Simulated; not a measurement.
Solid ammonia, treated with r²SCAN-D4 (plane waves, PAW).

Settings: plane-wave cutoff 560 eV, 8×8×8 k mesh, Fermi–Dirac smearing 0.01 eV, scalar-relativistic PAW data made under PBE.

Computed at the level's own relaxed cell.

```
H3N
1.0
    4.93288     0.00000     0.00000
    0.00000     4.93288     0.00000
    0.00000     0.00000     4.93288
H N
12 4
Direct
  0.72787   0.61222   0.11739
  0.22787   0.88778   0.88261
  0.61739   0.77213   0.38778
  0.11222   0.38261   0.27213
  0.11739   0.72787   0.61222
  0.88261   0.22787   0.88778
  0.38261   0.27213   0.11222
  0.38778   0.61739   0.77213
  0.61222   0.11739   0.72787
  0.88778   0.88261   0.22787
  0.27213   0.11222   0.38261
  0.77213   0.38778   0.61739
  0.78749   0.71251   0.28749
  0.28749   0.78749   0.71251
  0.21251   0.21251   0.21251
  0.71251   0.28749   0.78749
```

Task: List the 29 lowest band energies at Γ above −25 eV (eV, relative to the valence band maximum), grouping those that round alike.

Result: At Γ: -16.54, -15.70 (×3), -6.10 (×3), -5.10 (×2), -4.80 (×3), -0.42 (×3), 0.00, 5.08, 7.95 (×3), 9.92 (×3), 12.50 (×3), 13.40 (×3).
